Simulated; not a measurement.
We consider wurtzite ZnSe (metastable phase), described by PBE (plane waves, PAW).

Numerical settings: plane-wave cutoff 520 eV, 12×12×6 k mesh (along the axes of the cell as run), Fermi–Dirac smearing 0.01 eV, scalar-relativistic PAW data made under PBE.

Shape and atoms are relaxed at each volume.

The direct gap at Γ against volume; x = 100 ln(V/23.573 Å³). One gap is withheld.

```
V (Å³/atom)      x  gap (eV)
-----------  -----  --------
22.630       -4.08         ?
23.102       -2.02     1.272
23.573        0.00     1.192
24.045        1.98     1.113
24.516        3.92     1.040
```

Fit a straight line to the rows shown, give the volume deformation potential and predict the withheld gap.

Means of the 4 rows: x̄ = 0.970, ȳ = 1.1542 eV. Σ(x − x̄)(y − ȳ) = -0.7674 and Σ(x − x̄)² = 19.604, so the slope is -0.0391 eV per unit of x, and dE_g/d ln V = -3.9 eV. At x = -4.08: 1.1542 + (-0.0391) × (-4.08 − (0.970)) = 1.352 eV. The run gives 1.354 eV, 0.002 eV above the line.

Spin–orbit coupling is not included.

Note: the volume lies 5 % above that of the published cell.

The program is an electronic-structure code.
